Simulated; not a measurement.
Molecule: C5H11O (charge 0, doublet). It need not be the lowest isomer of its formula. SMILES: CC[C](O)CC
Geometry from a B3LYP-D3(BJ)/def2-TZVP optimisation:
```xyz
17

C      1.8399    -0.6053    -0.8154
C      1.2711     0.7164    -0.2583
C     -0.0321     0.5936     0.4563
C     -1.3567     0.5439    -0.2201
C     -1.8097    -0.8634    -0.6577
O     -0.0285    -0.0713     1.6684
H      1.1959    -1.0119    -1.5953
H      1.9227    -1.3569    -0.0283
H      2.8333    -0.4512    -1.2424
H      1.1562     1.4330    -1.0750
H      2.0148     1.1523     0.4233
H     -2.1124     0.9499     0.4611
H     -1.3271     1.2058    -1.0890
H     -1.8174    -1.5424     0.1953
H     -2.8173    -0.8306    -1.0774
H     -1.1431    -1.2793    -1.4145
H      0.8476    -0.0096     2.0655
```
Charge 0, spin multiplicity 2.


Property: enthalpy of formation at 298 K (from the atomisation energy, B3LYP-D3(BJ)/def2-TZVP harmonic zero-point and thermal terms from the program, and the atoms' enthalpies of formation in the G2/97 table; no spin-orbit terms, and no core term in the frozen-core levels), in eV. Valence correlation only, unless marked. Open shells are spin-unrestricted. No spin-orbit coupling. Non-relativistic unless marked X2C. The coupled-cluster limit lacks core correlation, which all-electron functionals hold. CBS marks a two-point X^-3 extrapolation of the correlation energy; Hartree-Fock from the larger set. The bracket is a focal-point correction in the basis named.

```json
[
 {"level": "HF/STO-3G", "program": "unnamed code", "enthalpy of formation at 298 K (eV)": "4.77"},
 {"level": "BLYP/def2-TZVPD", "program": "unnamed code", "enthalpy of formation at 298 K (eV)": "-0.38"},
 {"level": "revPBE-D4/def2-TZVPD", "program": "unnamed code + dftd4", "enthalpy of formation at 298 K (eV)": "-1.26"},
 {"level": "r2SCAN-D3(BJ)/def2-TZVPD", "program": "unnamed code + dftd3", "enthalpy of formation at 298 K (eV)": "-1.60"},
 {"level": "PBE0/6-31G*", "program": "unnamed code", "enthalpy of formation at 298 K (eV)": "-1.68"},
 {"level": "CAM-B3LYP/def2-TZVPD", "program": "unnamed code", "enthalpy of formation at 298 K (eV)": "-1.40"},
 {"level": "LC-wPBE-D3(BJ)/def2-TZVPD", "program": "unnamed code + dftd3", "enthalpy of formation at 298 K (eV)": "-1.67"},
 {"level": "X2C-CCSD(T)/cc-pVTZ-DK", "program": "unnamed code", "enthalpy of formation at 298 K (eV)": "0.31"},
 {"level": "CCSD(T) with core electrons/cc-pwCVTZ", "program": "unnamed code", "enthalpy of formation at 298 K (eV)": "-0.04"},
 {"level": "RI-MP2/CBS(cc-pVTZ,cc-pVQZ)+[CCSD(T)-MP2]/cc-pVTZ", "program": "unnamed code", "enthalpy of formation at 298 K (eV)": "-1.31"}
]
```
